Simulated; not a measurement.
Basis-set extrapolation for `F/C=C\C(F)F` (PBE0-D4/def2-TZVP geometry, frozen core). Multiplicity 1, RHF reference.

```
                      def2-TZVPP   def2-QZVPP
                 HF  -413.814435  -413.832396
    MP2 correlation    -1.218670    -1.322692
CCSD(T) correlation    -1.283988      not run
```

Energies in hartree. Use E(X) = E(∞) + A·exp(−7.88·√X) for Hartree–Fock and E(X) = E(∞) + B·X^(−2.97) for correlation, with X = 3 and 4, and add CCSD(T) minus MP2 of the smaller set to the MP2 limit.

What is the CCSD(T) energy at the basis-set limit?

HF limit: -413.832396 + (-0.017961) × 0.13774 = -413.83487. MP2 limit: -1.322692 + (-0.104022) × 0.74074 = -1.39975. Higher-order term: -1.283988 − (-1.218670) = -0.06532. Total: -415.29994 hartree, 126.5 kcal/mol below CCSD(T)/def2-TZVPP.

Wall-clock times of runs on this molecule (9 atoms): PBE0-D4/def2-TZVPP single point, 1.7 s; CCSD(T)/def2-TZVPP single point, 1.8 min. They ran on 4 threads of AMD EPYC 7B13. The hosts were shared, and the program was a development build.
